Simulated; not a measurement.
Surface energy of relaxed, unreconstructed slabs of hcp Zr (J/m²), each level at its own lattice constant:

```tsv
face	atoms in the slab	LDA	PBE
(0001)	6	1.82	1.61
(10-10)	10	?	1.67
(11-20)	16	1.91	1.67
```

### Question
Estimate the withheld value from the ratio of LDA and PBE on the other faces.

### Answer
Ratios: (0001) 1.130, (11-20) 1.144; mean 1.137. For the (10-10) face: 1.67 × 1.137 = 1.90 J/m². The run gives 1.88 J/m².

The lowest value belongs to the (0001) face at every level.

The program's density-functional and Hartree–Fock values are scalar-relativistic unless marked +SOC, with PAW data made under PBE.

The program is a code for electronic structure.
